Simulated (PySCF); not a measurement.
## Cost of excited-state runs on `[H]/P=C(/C)CC`, C4H9P

Geometry (Å), atoms numbered from 1 in this order:
```xyz
14

C    -1.268   -1.115   -0.334
C    -0.792    0.138    0.396
C     0.528    0.677   -0.087
C     0.570    2.160   -0.286
P     1.941   -0.199   -0.344
H    -2.260   -1.396    0.015
H    -0.599   -1.954   -0.160
H    -1.316   -0.932   -1.406
H    -1.545    0.922    0.287
H    -0.712   -0.088    1.466
H     0.308    2.671    0.642
H    -0.154    2.464   -1.044
H     1.560    2.488   -0.599
H     1.445   -1.458    0.019
```

PySCF with density fitting, on 1 thread of an Arm Neoverse V1, shared host. Command: `OMP_NUM_THREADS=1 python excited_run.py task.json out`

**Question.** How long does this run take, and how much memory?
- magnetisability and related constants, B3LYP/pcSseg-1; usual settings

**Answer.** 
```tsv
run	level	basis functions	wall time	peak memory (GiB)
magnetisability and related constants	B3LYP/pcSseg-1	137	14 s	0.7
```
Times from a shared host are rough.
